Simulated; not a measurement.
Scan of CH3, doublet

Starting geometry (PBE0/def2-TZVP stationary point for this spin, not checked as a minimum):

```xyz
4

C     0.0000    0.0000    0.0000
H     1.0799    0.0140   -0.0003
H    -0.5521    0.9282   -0.0027
H    -0.5278   -0.9423    0.0031
```

From there H3 moves along the line of the two atoms named below, all else staying in place; atoms are numbered as listed. Energies are in eV, counted from the starting geometry at the same level.

Basis 6-31G. Correlated methods freeze the noble-gas cores. Prefix R: restricted or restricted open-shell reference; prefix U: unrestricted. Active spaces: valence = (7e, 7o) chosen from the atoms' valence shells.

Unrestricted rows (U) aren't spin-pure: their determinants' ⟨S²⟩ exceeds S(S+1) by up to 1.01, so they mix in states of higher spin. Runs in a small pair space aren't shown, since their orbitals change along the scan.

Full CI is exact within this basis and frozen core; it isn't the basis-set limit. The frozen core follows each run's orbitals, which can shift R against U totals by a few meV.

```json
{"distance C1-H3 (Å)": "0.879", "full CI": "1.229", "unpaired electrons (full CI)": "1.01", "error UHF": "-0.138", "error UCCSDT": "0.000", "error UCCSDT(Q)": "0.000", "error CASSCF (valence space)": "0.016", "error NEVPT2 (valence space)": "0.009", "error MRCISD+Q (valence space)": "0.000"}
{"distance C1-H3 (Å)": "0.964", "full CI": "0.363", "unpaired electrons (full CI)": "1.01", "error UHF": "-0.080", "error UCCSDT": "0.000", "error UCCSDT(Q)": "0.000", "error CASSCF (valence space)": "0.012", "error NEVPT2 (valence space)": "0.005", "error MRCISD+Q (valence space)": "0.000"}
{"distance C1-H3 (Å)": "1.080", "full CI": "0.000", "unpaired electrons (full CI)": "1.02", "error UHF": "0.000", "error UCCSDT": "0.000", "error UCCSDT(Q)": "0.000", "error CASSCF (valence space)": "0.000", "error NEVPT2 (valence space)": "0.000", "error MRCISD+Q (valence space)": "0.000"}
{"distance C1-H3 (Å)": "1.162", "full CI": "0.077", "unpaired electrons (full CI)": "1.02", "error UHF": "0.057", "error UCCSDT": "0.000", "error UCCSDT(Q)": "0.000", "error CASSCF (valence space)": "-0.012", "error NEVPT2 (valence space)": "-0.003", "error MRCISD+Q (valence space)": "0.000"}
{"distance C1-H3 (Å)": "1.302", "full CI": "0.531", "unpaired electrons (full CI)": "1.03", "error UHF": "0.159", "error UCCSDT": "0.000", "error UCCSDT(Q)": "0.000", "error CASSCF (valence space)": "-0.035", "error NEVPT2 (valence space)": "-0.008", "error MRCISD+Q (valence space)": "0.001"}
{"distance C1-H3 (Å)": "1.522", "full CI": "1.527", "unpaired electrons (full CI)": "1.06", "error UHF": "0.318", "error UCCSDT": "0.001", "error UCCSDT(Q)": "0.000", "error CASSCF (valence space)": "-0.070", "error NEVPT2 (valence space)": "-0.011", "error MRCISD+Q (valence space)": "0.001"}
{"distance C1-H3 (Å)": "1.713", "full CI": "2.369", "unpaired electrons (full CI)": "1.13", "error UHF": "0.323", "error UCCSDT": "0.002", "error UCCSDT(Q)": "0.000", "error CASSCF (valence space)": "-0.092", "error NEVPT2 (valence space)": "-0.011", "error MRCISD+Q (valence space)": "0.001"}
{"distance C1-H3 (Å)": "2.000", "full CI": "3.359", "unpaired electrons (full CI)": "1.40", "error UHF": "-0.002", "error UCCSDT": "0.003", "error UCCSDT(Q)": "0.000", "error CASSCF (valence space)": "-0.115", "error NEVPT2 (valence space)": "-0.012", "error MRCISD+Q (valence space)": "0.001"}
{"distance C1-H3 (Å)": "2.411", "full CI": "4.128", "unpaired electrons (full CI)": "2.17", "error UHF": "-0.455", "error UCCSDT": "0.004", "error UCCSDT(Q)": "-0.001", "error CASSCF (valence space)": "-0.132", "error NEVPT2 (valence space)": "-0.012", "error MRCISD+Q (valence space)": "0.001"}
{"distance C1-H3 (Å)": "2.925", "full CI": "4.426", "unpaired electrons (full CI)": "2.80", "error UHF": "-0.663", "error UCCSDT": "0.002", "error UCCSDT(Q)": "-0.001", "error CASSCF (valence space)": "-0.142", "error NEVPT2 (valence space)": "-0.014", "error MRCISD+Q (valence space)": "0.000"}
{"distance C1-H3 (Å)": "3.758", "full CI": "4.500", "unpaired electrons (full CI)": "3.00", "error UHF": "-0.717", "error UCCSDT": "0.000", "error UCCSDT(Q)": "0.000", "error CASSCF (valence space)": "-0.145", "error NEVPT2 (valence space)": "-0.014", "error MRCISD+Q (valence space)": "-0.001"}
```

Unpaired electrons are Σ n²(2−n)² over natural occupations. Errors are those of relative energies. In total energy the starting point itself misses full CI by: UHF 2.585, UCCSDT 0.002, UCCSDT(Q) 0.000, CASSCF (valence space) 1.019, NEVPT2 (valence space) 0.226, MRCISD+Q (valence space) 0.004 eV.

Spread of the error over the points with a reference, to 3.758 Å (largest less smallest): UCCSDT(Q) 0.001, MRCISD+Q (valence space) 0.002, UCCSDT 0.004, NEVPT2 (valence space) 0.023, CASSCF (valence space) 0.161, UHF 1.040 eV.

Going outwards, the relative energy of CASSCF (valence space) first misses by more than 0.043 eV (1 kcal/mol) at 1.522 Å.

MRCISD+Q (valence space) stays parallel to the reference within 0.002 eV over the points shown.

Time and hardware: 263 timed runs behind this (inputs of 4 atoms; 1 unconverged or failed) lasted 0.06 to 50 s of wall time each (median 0.63 s), on one thread of Arm Neoverse V1. Among them: PBE/6-31G (11 runs), 0.27 to 0.69 s each; CCSD(T)/6-31G (22 runs), 0.24 to 1.2 s each; PBE0/6-31G (11 runs), 0.27 to 0.69 s each; CCSDT(Q)/6-31G (21 runs), 1.9 to 6.5 s each; CCSDTQ/6-31G (21 runs), 9 to 50 s each. Launch command: `dft run in.yaml --threads 1 --pin off --events-out ev --progress --plain --max-ram 2393MiB`. The times give a sense of scale, and aren't a controlled comparison. The hosts were shared, so the times are rough. The program was a development build.
